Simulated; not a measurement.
in.yaml

```yaml
crystal:
  periodic: [false, false, false]
  atoms:
    - {symbol: Si, position_ang: [0.043138, 0.080644, 1.167062]}
    - {symbol: P, position_ang: [-0.005619, -0.019775, -0.989255]}
    - {symbol: H, position_ang: [0.014692, -1.466330, 1.192738]}
    - {symbol: H, position_ang: [-0.525213, -1.171266, -1.604627]}
    - {symbol: H, position_ang: [-0.518830, 0.998201, -1.707871]}
basis:
  gaussian: {orbitals: cc-pVDZ}
correlation: {active_space: {window: {electrons: 2, orbitals: 6}, states: [{multiplicity: 1, weights: [1, 0.5, 1]}]}}
accuracy: high
scf: {lower_state_search: full}
```

```sh
$ dft run in.yaml --threads 1 --pin off --events-out ev --progress --plain --max-ram 2393MiB
```

Log:

```
1134 factors; integrals over basis functions are off by at most 3.7e-9 eV
mean field evaluation 1: about -17179.2680 eV, gradient 1.1e1 eV
mean field evaluation 2: about -17179.2745 eV, gradient 1.1e1 eV
mean field evaluation 4: about -17180.0013 eV, gradient 9.0e-1 eV
mean field evaluation 8: about -17180.0079 eV, gradient 2.3e-3 eV
mean field -17180.00790385 eV, -631.3536454388 hartree, gradient 1.9e-8 eV, S^2 0.000000; 0 other end points of the search recorded, 0 dependent functions left out
reference -17180.00790385 eV, -631.3536454388 hartree; 16, 16 occupied and 35, 35 virtual orbitals, 1134 factors
state -17180.42535809 eV, -631.3689865992 hartree
state -17175.96670159 eV, -631.2051339950 hartree
state -17174.10710469 eV, -631.1367950693 hartree
Total energy: -17177.00632543 eV, -631.2433394664 hartree
```

The total printed last is the weighted mean of the 3 states, 3.419 eV above the lowest of them, and is no single state's energy.

Ran on 1 thread of Arm Neoverse V1, shared host: 7 s wall, 0.15 GiB peak host memory.
